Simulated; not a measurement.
Input file for the program: R-wB97X-V/def2-TZVPP on SO2 (SMILES O=S=O), 2S+1 = 1, a spin state set in the input, which need not be the lowest, at the other state's geometry.

Input:
```yaml
crystal:
  periodic: [false, false, false]
  atoms:
    - {symbol: O, position_ang: [-1.32641477, -0.37201973, 0.00000000]}
    - {symbol: S, position_ang: [-0.00743390, 0.34312121, 0.00000000]}
    - {symbol: O, position_ang: [1.34128257, -0.31422269, 0.00000000]}
basis:
  gaussian:
    orbitals: def2-TZVPP
hamiltonian:
  xc: {name: wB97X-V}
```

Output:

```
WARN dft: RAYON_NUM_THREADS=1 ignored (pool sized by the plan → 1); use --threads N
Functional definition: wB97X-V
integrals: 0.04 GiB planned
593 factors; their error is unknown
integrals: 0.07 GiB planned
98 factors; integrals over basis functions are off by at most 2.1e-5 eV
mean field: 0.35 GiB planned
mean field evaluation 1: about -14921.4495 eV, gradient 6.0e1 eV
mean field evaluation 2: about -14915.4379 eV, gradient 8.7e1 eV
mean field evaluation 4: about -14927.5065 eV, gradient 6.0e-1 eV
mean field evaluation 8: about -14927.5217 eV, gradient 1.2e-1 eV
mean field evaluation 16: about -14927.5217 eV, gradient 3.6e-5 eV
mean field -14927.52173309 eV, -548.5763054536 hartree, gradient 3.6e-5 eV, S^2 0.000000; 0 other end points of the search recorded, 0 dependent functions left out
reference -14927.52173208 eV, -548.5763054163 hartree; 16, 16 occupied and 88, 88 virtual orbitals, 593 factors
Total energy: -14927.52173208 eV, -548.5763054163 hartree
```

Self-consistency was reached.

Cost: about 1.8 core-seconds (a rough figure).
